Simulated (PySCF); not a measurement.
**S2 (sulfur dimer) at U-wB97M-V/cc-pVTZ**

What is the vertical ionisation energy of S2 (sulfur dimer) at U-wB97M-V/cc-pVTZ? 

Program for the calculation: PySCF 2.14.0.

10 further runs of the same task are left out: 1 that didn't finish, 9 set aside as unsound or not needed. Runs told in other sessions of the task aren't counted.

**1. The system as given**

The species is S2 (2 atoms), meant as a triplet with charge 0. SMILES: `S=S`. Geometry: the measured bond length.

Bond lengths: S1–S2 1.889 Å.

**2. The energy at U-wB97M-V/cc-pVTZ**

run.py

```python
# sulfur dimer
from pyscf import gto, dft

system = gto.Mole()
system.atom = '''
S        0.000000       0.000000       0.000000
S        0.000000       0.000000       1.889200
'''
system.max_memory = 1860
system.spin = 2
system.verbose = 3
system.charge = 0
system.basis = 'cc-pvtz'
system.build()

mf = dft.UKS(system, xc='wb97m-v')
mf.grids.level = 5
mf.nlcgrids.level = 1
mf.conv_tol = 1e-10
mf.kernel()
if not mf.converged:
    mf = mf.newton().run(mf.mo_coeff, mf.mo_occ)

energy = mf.e_tot
print(f'total energy: {energy:.8f} hartree')
```

Run with:

```sh
$ OMP_NUM_THREADS=1 python run.py
```

Log:

```text
WARN: HOMO -0.207846272609353 >= LUMO -0.207846272609359

converged SCF energy = -796.359458324173  <S^2> = 2.0078009  2S+1 = 3.0051961
total energy: -796.35945832 hartree
```

Run time: 29 s. Hardware: 1 thread of Arm Neoverse V1, shared host; peak memory 0.36 GiB.

**3. The doublet cation, same level**

calc.py

```python
from pyscf import gto, dft

system = gto.Mole()
system.atom = '''
S    0.000000   0.000000   0.000000
S    0.000000   0.000000   1.889200
'''
system.spin = 1
system.max_memory = 1860
system.basis = 'cc-pvtz'
system.charge = 1
system.verbose = 3
system.build()

mf = dft.UKS(system)
mf.xc = 'wb97m-v'
mf.nlcgrids.level = 1
mf.conv_tol = 1e-10
mf.grids.level = 5
mf.kernel()
if not mf.converged:
    mf = mf.newton().run(mf.mo_coeff, mf.mo_occ)

e_tot = mf.e_tot
print('E(%s) = %.9f' % ('WB97M-V', e_tot))
```

Run with:

```sh
$ OMP_NUM_THREADS=1 python calc.py
```

Log:

```text
WARN: HOMO -0.207846272609357 >= LUMO -0.207846272609359

converged SCF energy = -796.010291933864  <S^2> = 0.75352348  2S+1 = 2.0035204
E(WB97M-V) = -796.010291934
```

Run time: 29 s. Hardware: 1 thread of Arm Neoverse V1, shared host; peak memory 0.36 GiB.

**4. What came out**

At U-wB97M-V/cc-pVTZ:

```
                                          quantity          value
                          triplet S2: total energy  -796.35946 Eh
                         triplet S2: dipole moment         0.00 D
    triplet S2: HOMO energy (highest over α and β)       -8.99 eV
     triplet S2: LUMO energy (lowest over α and β)       -1.56 eV
                                  triplet S2: ⟨S²⟩          2.008
                      doublet cation: total energy  -796.01029 Eh
doublet cation: HOMO energy (highest over α and β)      -16.55 eV
 doublet cation: LUMO energy (lowest over α and β)      -10.03 eV
                              doublet cation: ⟨S²⟩          0.754
vertical ionisation energy (to the doublet cation)       9.501 eV
```

**Reading.** Removing an electron at fixed nuclei costs 9.50 eV (219 kcal/mol).
